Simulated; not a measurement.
# Zn3Sb: from a trial structure to a relaxed crystal

These are results of DFT PBE, scalar-relativistic, plane waves, PAW, not measurements. Cutoff 420 eV, Γ-centred k mesh, Gaussian smearing, no spin polarisation in the final step.

Zn3Sb was placed on the anti-AlF3 structure type (R-3c, No. 167), with Sb in place of Al, Zn in place of F, at a guessed volume.

```xyz
8
Lattice="2.9733 1.7167 5.0038 -2.9733 1.7167 5.0038 0.0000 -3.4333 5.0038" Properties=species:S:1:pos:R:3 pbc="T T T"
Zn   -0.4311   -1.7167    6.2547
Zn    1.7022    0.4850    6.2547
Zn   -1.2711    1.2317    6.2547
Zn    0.4311    1.7167    8.7566
Zn   -1.7022   -0.4850    8.7566
Zn    1.2711   -1.2317    8.7566
Sb    0.0000    0.0000    7.5057
Sb    0.0000    0.0000    0.0000
```

Cell and atoms relax at zero pressure; the relaxation can't lower the symmetry of the start. After a coarse first stage the cell is made exact in the group found at 0.06 Å.

Energies over the elements count from the elements' standard structures at the same level, with no empirical corrections.

Problem. What does it relax into?

Solution. It keeps R-3c (No. 167), but not the shape of the type it started on. Conventional cell: a = 6.696 Å, c = 12.099 Å. Zn is coordinated by 2 Zn at 2.63 Å, 2 Zn at 2.81 Å, 2 Sb at 2.85 Å, 4 Zn at 3.34 Å and 2 Sb at 3.38 Å; Sb has 6 Zn at 2.85 Å and 6 Zn at 3.38 Å.

```cif
data_structure
_symmetry_space_group_name_H-M 'R-3c:H'
_symmetry_Int_Tables_number 167
_cell_length_a 6.6958
_cell_length_b 6.6958
_cell_length_c 12.0991
_cell_angle_alpha 90.000
_cell_angle_beta 90.000
_cell_angle_gamma 120.000
_cell_volume 469.78
loop_
_atom_site_label
_atom_site_type_symbol
_atom_site_symmetry_multiplicity
_atom_site_Wyckoff_symbol
_atom_site_fract_x
_atom_site_fract_y
_atom_site_fract_z
_atom_site_occupancy
Zn1 Zn 18 e 0.55999 0.66667 0.41667 1
Sb1 Sb 6 b 0.33333 0.66667 0.16667 1
```

Problem. What are its volume, energy, density and gap?

Solution. The volume per atom is 19.57 Å³, the density is 6.74 g/cm³ and the energy over the elements is 0.12 eV/atom. The gap on the 6×6×6 mesh is 0 eV (a metal).

The final run used a 6×6×6 mesh on its 8-atom cell and 0.10 eV smearing. For metals, differences of a few meV/atom aren't resolved. Spin–orbit coupling is left out. Symmetry constrained the relaxation, so the result can be a saddle point. The steps took roughly 9 core-minutes in all.